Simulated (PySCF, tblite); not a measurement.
# C2H2Si: diradical character

Wanted: diradical character for C2H2Si (`C#C[SiH]`).

Programs: tblite 0.8.0 and PySCF 2.14.0, with routines of our own; each step states its level. All values are computed. Atoms count from 0.

### 1 The starting structure

5 atoms, charge 0, high-spin multiplicity 3; geometry from: distance geometry.

### 2 Relaxing the molecule with GFN2-xTB, multiplicity 3

What the job is given:

```
{"job": {"kind": "relax", "method": "GFN2-xTB"}, "charge": 0, "multiplicity": 3}
Si     1.580300    -0.480800    -0.451000
C     -0.166400    -0.266500     0.010100
C     -1.332900    -0.113400     0.337700
H      2.260300     0.844700    -0.407800
H     -2.341300     0.016000     0.639800
```

On the command line:

```
$ OMP_NUM_THREADS=1 python exch_run.py task.json out
```

This one command runs all jobs of the session in turn.

Log:

```text
step      E/eV     max force
  0    -185.43747    2.156
  1    -185.40309    4.216
  2    -185.49383    0.694
  3    -185.50771    0.444
  4    -185.51504    0.296
  5    -185.51743    0.285
  6    -185.52331    0.324
  7    -185.53064    0.461
  8    -185.53605    0.338
  9    -185.53819    0.186
 10    -185.53942    0.170
 11    -185.54093    0.230
 12    -185.54425    0.327
 13    -185.54924    0.358
 14    -185.55490    0.302
 15    -185.55905    0.100
 16    -185.55958    0.036
 17    -185.55966    0.043
 18    -185.55979    0.050
 19    -185.55989    0.043
 20    -185.56004    0.047
 21    -185.56018    0.042
 22    -185.56026    0.030
 23    -185.56029    0.020
 24    -185.56030    0.013
```

Along the way: (the energy doesn't fall at every step)

```
step  energy from step 0 (eV)  largest force (eV/Å)
   0                   0.0000                2.1565
   1                   0.0344                4.2164
   2                  -0.0564                0.6937
   3                  -0.0702                0.4441
   4                  -0.0776                0.2961
   5                  -0.0800                0.2849
   6                  -0.0858                0.3239
   7                  -0.0932                0.4613
   8                  -0.0986                0.3380
   9                  -0.1007                0.1861
  10                  -0.1020                0.1705
  11                  -0.1035                0.2298
  12                  -0.1068                0.3271
  13                  -0.1118                0.3583
  14                  -0.1174                0.3017
  15                  -0.1216                0.0998
  16                  -0.1221                0.0359
  17                  -0.1222                0.0433
  18                  -0.1223                0.0499
  19                  -0.1224                0.0426
  20                  -0.1226                0.0471
  21                  -0.1227                0.0422
  22                  -0.1228                0.0297
  23                  -0.1228                0.0197
  24                  -0.1228                0.0130
```

Close pairs (by a distance rule), those that changed most:

```
  bond  before (Å)  after (Å)  change (Å)
Si0–H3       1.490      1.451      -0.039
Si0–C1       1.819      1.798      -0.021
 C2–H4       1.061      1.051      -0.010
 C1–C2       1.221      1.216      -0.006
```

The final coordinates are the input of the step that follows.

### 3 Relaxing the molecule at PBE0-D3(BJ)/def2-SVP, multiplicity 3

What the job is given:

```
{"job": {"kind": "geom", "xc": "PBE0", "basis": "def2-SVP", "d3": "d3bj", "grid": 1, "mult": 3}, "charge": 0, "multiplicity": 3}
Si     1.510580    -0.345054    -0.439415
C     -0.201674    -0.111514     0.057384
C     -1.379797    -0.156973     0.353098
H      2.481515     0.731507    -0.502422
H     -2.393380    -0.112261     0.625785
```

Log:

```text
step   0  E = -366.37410854  max force = 0.027092
step   1  E = -366.37583612  max force = 0.002992
step   2  E = -366.37591676  max force = 0.002077
step   3  E = -366.37597727  max force = 0.001449
step   4  E = -366.37600199  max force = 0.000827
step   5  E = -366.37601042  max force = 0.000240
optimisation converged
```

It took 5.5 s on 1 thread of Arm Neoverse V2, shared host; peak memory 0.25 GiB.

Relaxation path:

```
step  energy from step 0 (eV)  largest force component (eV/Å)
   0                   0.0000                          1.3931
   1                  -0.0470                          0.1539
   2                  -0.0492                          0.1068
   3                  -0.0509                          0.0745
   4                  -0.0515                          0.0425
   5                  -0.0518                          0.0123
```

Close pairs (by a distance rule), those that changed most:

```
  bond  before (Å)  after (Å)  change (Å)
Si0–H3       1.451      1.492      +0.041
 C2–H4       1.051      1.075      +0.025
Si0–C1       1.798      1.786      -0.012
 C1–C2       1.216      1.227      +0.012
```

The final coordinates are the input of the step that follows.

```
                       at the end point  value
point group (found at 0.08 Å tolerance)     Cs
                      dipole moment (D)    n/a
                                   ⟨S²⟩  2.019
```

### 4 Relaxing the molecule at PBE0-D3(BJ)/def2-SVP, multiplicity 1 (broken symmetry allowed)

What the job is given:

```
{"job": {"kind": "geom", "xc": "PBE0", "basis": "def2-SVP", "d3": "d3bj", "grid": 1, "mult": 1, "from_first": true, "bs": true}, "charge": 0, "multiplicity": 1}
Si     1.524372    -0.399366    -0.450098
C     -0.179760    -0.173023     0.034335
C     -1.363662    -0.127562     0.354522
H      2.436397     0.781064    -0.480777
H     -2.400102    -0.075408     0.636448
```

Log:

```text
step   0  E = -366.39006019  max force = 0.040128
step   1  E = -366.40109338  max force = 0.023800
step   2  E = -366.40539444  max force = 0.004912
step   3  E = -366.40584950  max force = 0.001022
step   4  E = -366.40586024  max force = 0.000249
optimisation converged
```

It took 5.1 s on 1 thread of Arm Neoverse V2, shared host; peak memory 0.26 GiB.

Step by step:

```
step  energy from step 0 (eV)  largest force component (eV/Å)
   0                   0.0000                          2.0635
   1                  -0.3002                          1.2238
   2                  -0.4173                          0.2526
   3                  -0.4296                          0.0526
   4                  -0.4299                          0.0128
```

Close pairs (by a distance rule), those that changed most:

```
  bond  before (Å)  after (Å)  change (Å)
Si0–C1       1.786      1.839      +0.053
Si0–H3       1.492      1.532      +0.040
 C1–C2       1.227      1.225      -0.002
 C2–H4       1.075      1.076      +0.001
```

Where it ended (Å):

```
atom     x (Å)     y (Å)     z (Å)
 Si0   1.61517  -0.58474  -0.50670
  C1  -0.10436  -0.18802   0.01148
  C2  -1.28078  -0.08997   0.33946
  H3   2.10033   0.86309  -0.37847
  H4  -2.31312   0.00536   0.62866
```

```
                       at the end point  value
point group (found at 0.08 Å tolerance)     Cs
                      dipole moment (D)    n/a
                                   ⟨S²⟩  0.000
```

### 5 Diradical character: CASSCF and SC-NEVPT2/def2-TZVP (2,2), geometry of multiplicity 3

What the job is given:

```
{"job": {"kind": "cas", "basis": "def2-TZVP", "active": "magnetic"}, "charge": 0, "high_spin_multiplicity": 3}
Si     1.524372    -0.399366    -0.450098
C     -0.179760    -0.173023     0.034335
C     -1.363662    -0.127562     0.354522
H      2.436397     0.781064    -0.480777
H     -2.400102    -0.075408     0.636448
```

Method: CASSCF and SC-NEVPT2/def2-TZVP spin states, gas phase.

Log:

```text
start orbitals: natural orbitals of the high-spin HF determinant (converged)
active space: 2 electrons in 2 orbitals, 13 closed; orbitals optimised for multiplicities 3 1
macro   0  E = -365.7258386079  dE =  0.000e+00  |g| = 1.835e-01
macro   1  E = -365.7332666415  dE = -7.428e-03  |g| = 6.305e-02
macro   2  E = -365.7348960147  dE = -1.629e-03  |g| = 4.652e-02
macro   3  E = -365.7352353085  dE = -3.393e-04  |g| = 2.539e-02
macro   4  E = -365.7353322167  dE = -9.691e-05  |g| = 8.813e-03
macro   5  E = -365.7353432939  dE = -1.108e-05  |g| = 2.993e-03
macro   6  E = -365.7353443802  dE = -1.086e-06  |g| = 7.988e-04
macro   7  E = -365.7353445270  dE = -1.468e-07  |g| = 2.306e-04
macro   8  E = -365.7353445353  dE = -8.259e-09  |g| = 7.271e-05
CASSCF converged, mean energy = -365.7353445353
2S+1 = 3  root 0  E(CAS) = -365.72622850  E(NEVPT2) = -366.10076249  occupations 1.000 1.000
2S+1 = 1  root 0  E(CAS) = -365.74446057  E(NEVPT2) = -366.12569193  occupations 1.850 0.150
2S+1 = 1  root 1  E(CAS) = -365.60907140  E(NEVPT2) = -366.05346220  occupations 1.000 1.000
2S+1 = 1  root 2  E(CAS) = -365.52217955  E(NEVPT2) = -365.96073018  occupations 1.850 0.150
D(spin-spin) = -0.2109 cm-1, E/D = 0.208
D(spin-orbit) = -0.1961 cm-1, D(total) = 0.1382 cm-1, E/D = 0.211
```

Wall time 2.3 s (1 thread of Arm Neoverse V2, shared host); peak memory 0.31 GiB.

In short:

```
                   quantity           value
                 J (CASSCF)      -2001 cm⁻¹
                 J (NEVPT2)      -2736 cm⁻¹
low less high spin (NEVPT2)  -15.6 kcal/mol
         diradical index y0            0.15
               zero-field D      0.138 cm⁻¹
```

Mulliken spin populations of the high-spin state:

```
atom  value (e)
 Si0       1.90
  C1      -0.01
  C2       0.07
  H3       0.04
  H4       0.00
```

Orbitals, density, ELF and potential are computed afterwards from the orbital file.

The spin density lies nearest to Si0 81 %; H3 10 %.

### 6 Diradical character: CASSCF and SC-NEVPT2/def2-TZVP (6,6), geometry of multiplicity 3

What the job is given:

```
{"job": {"kind": "cas", "basis": "def2-TZVP", "active": "natural", "max": 8}, "charge": 0, "high_spin_multiplicity": 3}
Si     1.524372    -0.399366    -0.450098
C     -0.179760    -0.173023     0.034335
C     -1.363662    -0.127562     0.354522
H      2.436397     0.781064    -0.480777
H     -2.400102    -0.075408     0.636448
```

Level: CASSCF and SC-NEVPT2/def2-TZVP spin states, gas phase.

Log:

```text
start orbitals: natural orbitals of the high-spin HF determinant (converged)
active space: 6 electrons in 6 orbitals, 11 closed; orbitals optimised for multiplicities 3 1
macro   0  E = -365.7962132467  dE =  0.000e+00  |g| = 1.782e-01
macro   1  E = -365.8043908466  dE = -8.178e-03  |g| = 5.229e-02
macro   2  E = -365.8055979929  dE = -1.207e-03  |g| = 1.817e-02
macro   3  E = -365.8056955349  dE = -9.754e-05  |g| = 7.092e-03
macro   4  E = -365.8057224278  dE = -2.689e-05  |g| = 2.523e-03
macro   5  E = -365.8057255807  dE = -3.153e-06  |g| = 1.496e-03
macro   6  E = -365.8057276502  dE = -2.069e-06  |g| = 8.946e-04
macro   7  E = -365.8057285014  dE = -8.512e-07  |g| = 8.869e-04
macro   8  E = -365.8057291091  dE = -6.077e-07  |g| = 6.305e-04
macro   9  E = -365.8057292476  dE = -1.386e-07  |g| = 2.728e-04
macro  10  E = -365.8057292682  dE = -2.055e-08  |g| = 7.052e-05
CASSCF converged, mean energy = -365.8057292682
2S+1 = 3  root 0  E(CAS) = -365.79666608  E(NEVPT2) = -366.09546326  occupations 1.935 1.933 1.001 1.001 0.066 0.064
2S+1 = 3  root 1  E(CAS) = -365.61519773  E(NEVPT2) = -365.96188958  occupations 1.910 1.814 1.097 0.911 0.183 0.086
2S+1 = 1  root 0  E(CAS) = -365.81479245  E(NEVPT2) = -366.11977999  occupations 1.937 1.931 1.849 0.155 0.067 0.060
2S+1 = 1  root 1  E(CAS) = -365.68838033  E(NEVPT2) = -366.04945698  occupations 1.934 1.929 1.003 1.002 0.069 0.063
2S+1 = 1  root 2  E(CAS) = -365.60745188  E(NEVPT2) = -365.96356962  occupations 1.952 1.882 1.781 0.237 0.102 0.046
D(spin-spin) = -0.2141 cm-1, E/D = 0.216
D(spin-orbit) = -0.2585 cm-1, D(total) = 0.1693 cm-1, E/D = 0.001
```

It took 2 s on 1 thread of Arm Neoverse V2, shared host; peak memory 0.31 GiB.

In short:

```
                   quantity           value
                 J (CASSCF)      -1989 cm⁻¹
                 J (NEVPT2)      -2668 cm⁻¹
low less high spin (NEVPT2)  -15.3 kcal/mol
         diradical index y0            0.16
               zero-field D      0.169 cm⁻¹
```

### 7 Diradical character: CASSCF and SC-NEVPT2/def2-TZVP (4,4), geometry of multiplicity 3

What the job is given:

```
{"job": {"kind": "cas", "basis": "def2-TZVP", "active": "natural", "max": 4, "thr": 0.006, "orbitals": "high"}, "charge": 0, "high_spin_multiplicity": 3}
Si     1.524372    -0.399366    -0.450098
C     -0.179760    -0.173023     0.034335
C     -1.363662    -0.127562     0.354522
H      2.436397     0.781064    -0.480777
H     -2.400102    -0.075408     0.636448
```

Method: CASSCF and SC-NEVPT2/def2-TZVP spin states, gas phase.

Log:

```text
start orbitals: natural orbitals of the high-spin HF determinant (converged)
active space: 4 electrons in 4 orbitals, 12 closed; orbitals optimised for multiplicities 3
macro   0  E = -365.7523108017  dE =  0.000e+00  |g| = 7.260e-02
macro   1  E = -365.7548351642  dE = -2.524e-03  |g| = 2.935e-02
macro   2  E = -365.7553056859  dE = -4.705e-04  |g| = 8.568e-03
macro   3  E = -365.7553247228  dE = -1.904e-05  |g| = 3.264e-03
macro   4  E = -365.7553287893  dE = -4.066e-06  |g| = 7.724e-04
macro   5  E = -365.7553289941  dE = -2.049e-07  |g| = 4.138e-04
macro   6  E = -365.7553290556  dE = -6.152e-08  |g| = 9.199e-05
CASSCF converged, mean energy = -365.7553290556
2S+1 = 3  root 0  E(CAS) = -365.75532906  E(NEVPT2) = -366.10479128  occupations 1.935 1.002 1.000 0.063
2S+1 = 3  root 1  E(CAS) = -365.56337291  E(NEVPT2) = -365.92817935  occupations 1.555 1.045 1.000 0.400
2S+1 = 1  root 0  E(CAS) = -365.75351931  E(NEVPT2) = -366.12135159  occupations 1.931 1.865 0.144 0.059
2S+1 = 1  root 1  E(CAS) = -365.66646041  E(NEVPT2) = -366.06074439  occupations 1.927 1.001 1.000 0.072
2S+1 = 1  root 2  E(CAS) = -365.56421279  E(NEVPT2) = -365.96830802  occupations 1.947 1.829 0.156 0.068
D(spin-spin) = -0.1841 cm-1, E/D = 0.295
D(spin-orbit) = -0.4976 cm-1, D(total) = -0.3252 cm-1, E/D = 0.201
```

It took 1.4 s on 1 thread of Arm Neoverse V2, shared host; peak memory 0.31 GiB.

J and the spin gap of this run are not to be taken as properties: the orbitals were optimised for multiplicity 3 alone, so the other state lies too high.

### 8 Diradical character: HF/def2-TZVP, geometry of multiplicity 3

What the job is given:

```
{"job": {"kind": "bs", "xc": "HF", "basis": "def2-TZVP", "rks": true, "grid": 1}, "charge": 0, "high_spin_multiplicity": 3}
Si     1.524372    -0.399366    -0.450098
C     -0.179760    -0.173023     0.034335
C     -1.363662    -0.127562     0.354522
H      2.436397     0.781064    -0.480777
H     -2.400102    -0.075408     0.636448
```

Level: HF/def2-TZVP high-spin, broken-symmetry and restricted single points, gas phase.

Log:

```text
high-spin state, multiplicity 3
final grid: 45088 points
cycle   1  E = -365.6646642685  dE =  2.540e-01  |g| = 2.218e-01  |ddm| = 1.544e+00
cycle   2  E = -365.7207511208  dE = -5.609e-02  |g| = 8.459e-02  |ddm| = 3.523e-01
cycle   3  E = -365.7318673927  dE = -1.112e-02  |g| = 4.534e-02  |ddm| = 2.489e-01
cycle   4  E = -365.7350900195  dE = -3.223e-03  |g| = 2.334e-02  |ddm| = 9.905e-02
cycle   5  E = -365.7361933282  dE = -1.103e-03  |g| = 1.429e-02  |ddm| = 5.230e-02
cycle   6  E = -365.7367469370  dE = -5.536e-04  |g| = 1.014e-02  |ddm| = 3.224e-02
cycle   7  E = -365.7371870361  dE = -4.401e-04  |g| = 8.327e-03  |ddm| = 2.558e-02
cycle   8  E = -365.7376570273  dE = -4.700e-04  |g| = 6.870e-03  |ddm| = 2.824e-02
cycle   9  E = -365.7381875560  dE = -5.305e-04  |g| = 4.721e-03  |ddm| = 4.204e-02
cycle  10  E = -365.7384548876  dE = -2.673e-04  |g| = 2.238e-03  |ddm| = 4.021e-02
cycle  11  E = -365.7384855927  dE = -3.071e-05  |g| = 1.288e-03  |ddm| = 1.036e-02
cycle  12  E = -365.7384986751  dE = -1.308e-05  |g| = 5.727e-04  |ddm| = 1.047e-02
cycle  13  E = -365.7384995023  dE = -8.272e-07  |g| = 3.626e-04  |ddm| = 3.907e-03
cycle  14  E = -365.7385005384  dE = -1.036e-06  |g| = 1.665e-04  |ddm| = 2.815e-03
cycle  15  E = -365.7385006616  dE = -1.232e-07  |g| = 7.045e-05  |ddm| = 6.925e-04
cycle  16  E = -365.7385006790  dE = -1.740e-08  |g| = 3.039e-05  |ddm| = 3.229e-04
cycle  17  E = -365.7385006813  dE = -2.297e-09  |g| = 1.325e-05  |ddm| = 1.410e-04
converged SCF energy = -365.7385006813

broken-symmetry state, M_S = 0, start: spins of the second site flipped
final grid: 21720 points
cycle   1  E = -365.7286658095  dE = -2.711e-02  |g| = 5.324e-02  |ddm| = 4.406e-01
cycle   2  E = -365.7364948327  dE = -7.829e-03  |g| = 2.958e-02  |ddm| = 1.917e-01
cycle   3  E = -365.7405159623  dE = -4.021e-03  |g| = 1.396e-02  |ddm| = 1.498e-01
cycle   4  E = -365.7412774392  dE = -7.615e-04  |g| = 9.364e-03  |ddm| = 4.526e-02
cycle   5  E = -365.7418030795  dE = -5.256e-04  |g| = 5.108e-03  |ddm| = 5.088e-02
cycle   6  E = -365.7419234360  dE = -1.204e-04  |g| = 2.839e-03  |ddm| = 2.725e-02
cycle   7  E = -365.7419574039  dE = -3.397e-05  |g| = 1.333e-03  |ddm| = 1.639e-02
cycle   8  E = -365.7419658630  dE = -8.459e-06  |g| = 8.231e-04  |ddm| = 7.000e-03
cycle   9  E = -365.7419689522  dE = -3.089e-06  |g| = 6.051e-04  |ddm| = 2.128e-03
cycle  10  E = -365.7419720011  dE = -3.049e-06  |g| = 3.491e-04  |ddm| = 3.637e-03
cycle  11  E = -365.7419730921  dE = -1.091e-06  |g| = 1.730e-04  |ddm| = 2.605e-03
cycle  12  E = -365.7419733058  dE = -2.137e-07  |g| = 6.962e-05  |ddm| = 1.065e-03
cycle  13  E = -365.7419733287  dE = -2.298e-08  |g| = 3.109e-05  |ddm| = 2.713e-04
cycle  14  E = -365.7419733325  dE = -3.714e-09  |g| = 1.689e-05  |ddm| = 1.045e-04
converged SCF energy = -365.7419733325

<S^2> high spin = 2.2201, broken symmetry = 0.6646
E(HS) - E(BS) = 762.16 cm-1
J_noodleman = -762.16 cm-1
J_unprojected = -381.08 cm-1
J_yamaguchi = -489.98 cm-1

restricted closed-shell singlet
final grid: 21720 points
cycle   1  E = -365.7297530338  dE = -1.426e-02  |g| = 5.789e-02  |ddm| = 1.265e+00
cycle   2  E = -365.7306954724  dE = -9.424e-04  |g| = 3.407e-02  |ddm| = 1.460e-01
cycle   3  E = -365.7310482608  dE = -3.528e-04  |g| = 1.180e-02  |ddm| = 3.894e-02
cycle   4  E = -365.7311494047  dE = -1.011e-04  |g| = 5.575e-03  |ddm| = 4.853e-02
cycle   5  E = -365.7311923075  dE = -4.290e-05  |g| = 3.024e-03  |ddm| = 3.288e-02
cycle   6  E = -365.7312136933  dE = -2.139e-05  |g| = 1.051e-03  |ddm| = 2.663e-02
cycle   7  E = -365.7312162564  dE = -2.563e-06  |g| = 3.625e-04  |ddm| = 4.062e-03
cycle   8  E = -365.7312164805  dE = -2.241e-07  |g| = 8.928e-05  |ddm| = 3.941e-03
cycle   9  E = -365.7312164921  dE = -1.158e-08  |g| = 1.734e-05  |ddm| = 8.979e-04
cycle  10  E = -365.7312164924  dE = -3.232e-10  |g| = 4.125e-06  |ddm| = 1.411e-04
converged SCF energy = -365.7312164924
```

Wall time 1.4 s (1 thread of Arm Neoverse V2, shared host); peak memory 0.31 GiB.

The high-spin determinant is itself spin-contaminated (⟨S²⟩ 2.22 against 2.00), which the projection doesn't allow for.

In short:

```
                                                                           quantity          value
                                                                      J (Yamaguchi)      -490 cm⁻¹
                                                      low less high spin, projected  -3.1 kcal/mol
closed shell less high spin (no spin gap: the broken-symmetry state lies far lower)   4.6 kcal/mol
```

[end of part 1 of 4]
